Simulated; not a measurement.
A made-up structure of C₃H₂Cl (charge -1), closed shell:

C1  (0.446, 0.722, -1.629)
C2  (0.188, 0.143, -0.384)
C3  (-0.060, -0.465, 0.943)
Cl4  (-1.818, -0.274, 1.880)
H5  (0.529, 0.985, -2.410)
H6  (0.715, -1.113, 1.600)
(Å)

It is relaxed with PBE-D4/def2-SVPD and then PBE0-D4/def2-TZVPD. Atoms count as bonded within 1.22 times the sum of their covalent radii (H–H: 0.88 Å). The end point is not checked to be a true minimum.

Question: Does its bonding change? (Judge from chemistry; the calculation decides.)

Answer: Computed: No: no bond forms or breaks.

Where it ends: The first stage lowers the energy by 3.71 eV in 18 steps. It ends as C₃H₂Cl ([CH][C][CH][Cl]), total charge -1:
```csv
atom,x (Å),y (Å),z (Å)
C1,0.5226,0.9637,-1.2861
C2,0.2075,0.2306,-0.2883
C3,-0.0593,-0.4299,0.8337
Cl4,-1.6407,-0.2884,1.6553
H5,0.3615,0.5955,-2.3020
H6,0.6083,-1.0716,1.3875
```

Labels in which every atom is bracketed show which atoms are joined, not bond orders.

For scale, one of the runs: PBE0-D4/def2-TZVPD relaxation, 175 basis functions, launched by `dft run in.yaml --threads 2 --pin off --events-out ev --progress --plain --max-ram 4352MiB`. The run took about 61 s on 2 CPU threads of an Arm Neoverse V1 (shared host).
